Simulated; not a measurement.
One change: `C=C(C)F` becomes `C=C(F)CCl`.

PBE0-D4/def2-TZVP geometries, multiplicity 1. Each molecule was computed in one conformer, which needn't be the lowest.

```json
{"property": "HOMO energy (B3LYP/def2-TZVPP) / eV", "`C=C(C)F`": "-7.12"}
{"property": "LUMO energy (PBE/def2-TZVPP) / eV", "`C=C(C)F`": "-0.52"}
{"property": "HOMO–LUMO gap (ωB97M-V/def2-TZVPP) / eV", "`C=C(C)F`": "12.24"}
{"property": "LUMO energy (B3LYP/def2-TZVPP) / eV", "`C=C(C)F`": "0.23"}
{"property": "size of the dipole moment (ωB97M-V/def2-TZVPP) / D", "`C=C(C)F`": "1.55"}
{"property": "size of the dipole moment (PBE/def2-TZVPP) / D", "`C=C(C)F`": "1.45"}
```

Question: What does the change do to each property? (Estimate.)

Answer: The calculation gave: 
```
                                          property  `C=C(F)CCl`  shift
               HOMO energy (B3LYP/def2-TZVPP) / eV        -7.64  -0.52
                 LUMO energy (PBE/def2-TZVPP) / eV        -1.56  -1.04
           HOMO–LUMO gap (ωB97M-V/def2-TZVPP) / eV        11.73  -0.51
               LUMO energy (B3LYP/def2-TZVPP) / eV        -0.78  -1.01
size of the dipole moment (ωB97M-V/def2-TZVPP) / D         2.31   0.76
    size of the dipole moment (PBE/def2-TZVPP) / D         2.19   0.74
```

With PBE0 the HOMO falls by 0.54 eV and the LUMO falls by 1.05 eV, so the gap narrows by about 0.51 eV. PBE moves the HOMO by -0.54 eV and ωB97M-V by -0.50 eV. Dipoles are sizes alone; their direction can turn.

B3LYP here is the variant with VWN-RPA as its local correlation; programs differ in this.

Positive LUMOs are unbound, so they and the gaps depend on the basis.

Wall-clock times of runs on species here (9 atoms): PBE0-D4/def2-TZVPP single point (2 runs), 1.4 to 12 s each; B97M-V/def2-TZVPP single point (2 runs), 4.1 to 29 s each; wB97M-V/def2-TZVPP single point (2 runs), 5.5 to 31 s each; PBE0-D4/def2-TZVP relaxation (2 runs), 11 s to 2.5 min each; PBE0-D4/def2-TZVP vibrational analysis (2 runs), 53 s to 6.2 min each. They ran on 2 to 4 threads of Arm Neoverse V1 or Intel Xeon at 2.5 GHz. The hosts were shared with other jobs. The program was a development build.
